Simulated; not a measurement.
Results of LDA (PAW) for rock-salt SrS.

Settings: plane-wave cutoff 520 eV, 10×10×10 k mesh, Fermi–Dirac smearing 0.01 eV, scalar-relativistic PAW data made under PBE.

The cell is scaled about its equilibrium volume:

```json
[
 {"V (Å³/atom)": "24.182", "P (GPa)": "4.13", "direct gap at Γ (eV)": "4.074", "smallest gap on the k mesh (eV)": "1.975"},
 {"V (Å³/atom)": "24.696", "P (GPa)": "2.60", "direct gap at Γ (eV)": "3.945", "smallest gap on the k mesh (eV)": "2.033"},
 {"V (Å³/atom)": "25.211", "P (GPa)": "1.23", "direct gap at Γ (eV)": "3.822", "smallest gap on the k mesh (eV)": "2.087"},
 {"V (Å³/atom)": "25.725", "P (GPa)": "0.00", "direct gap at Γ (eV)": "3.704", "smallest gap on the k mesh (eV)": "2.138"},
 {"V (Å³/atom)": "26.240", "P (GPa)": "-1.11", "direct gap at Γ (eV)": "3.591", "smallest gap on the k mesh (eV)": "2.185"},
 {"V (Å³/atom)": "26.754", "P (GPa)": "-2.10", "direct gap at Γ (eV)": "3.483", "smallest gap on the k mesh (eV)": "2.229"},
 {"V (Å³/atom)": "27.269", "P (GPa)": "-3.00", "direct gap at Γ (eV)": "3.379", "smallest gap on the k mesh (eV)": "2.269"}
]
```

The fundamental gap (2.14 eV at the equilibrium volume, with added k points) lies elsewhere than Γ–Γ.

Spin–orbit coupling is not included.

The program is a code for electronic structure.
